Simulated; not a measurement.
Species: O3, charge 0, singlet. O3 (ozone, SMILES O=[O+][O-]).
B3LYP-D3(BJ)/def2-TZVP minimum from the program:
```xyz
3

O     -0.0102     1.0756    -0.2169
O      0.0093     0.0011     0.4285
O      0.0009    -1.0767    -0.2116
```

Wanted: atomisation energy (electronic, to ground-state atoms), in kJ/mol. UHF or UKS for unpaired electrons; spin-orbit terms are left out. Cores are frozen in correlated methods. No relativity. CBS(X,Y): correlation extrapolated as X^-3, Hartree-Fock from the larger set (Q,5: extrapolated as (X+1)exp(-9√X)). A bracket is a step between two methods taken in the basis named. Double hybrids freeze cores in their MP2 part. The T1 diagnostic of O3 (O=[O+][O-], singlet) reaches 0.026 in the sets run. The restricted determinant of O3 (O=[O+][O-], singlet) is unstable towards broken spin symmetry in at least one set run.

CCSD(T)/CBS(cc-pVQZ,cc-pV5Z) + [CCSDT(Q) - CCSD(T)]/cc-pVTZ + [CCSDTQ - CCSDT(Q)]/cc-pVDZ gives 612.4 kJ/mol.

Problem. What does PBE/def2-TZVPD give here, and how do the other levels compare?

Solution. PBE gives 770.7 kJ/mol, 158.3 kJ/mol above it. Differences of the others: r2SCAN/def2-TZVPD 21.8; B3LYP/def2-TZVPD -25.8; PBE0/def2-TZVPD -28.8; B2PLYP/def2-TZVPD -9.1; CCSD(T)/CBS(cc-pVQZ,cc-pV5Z) -9.4 kJ/mol.
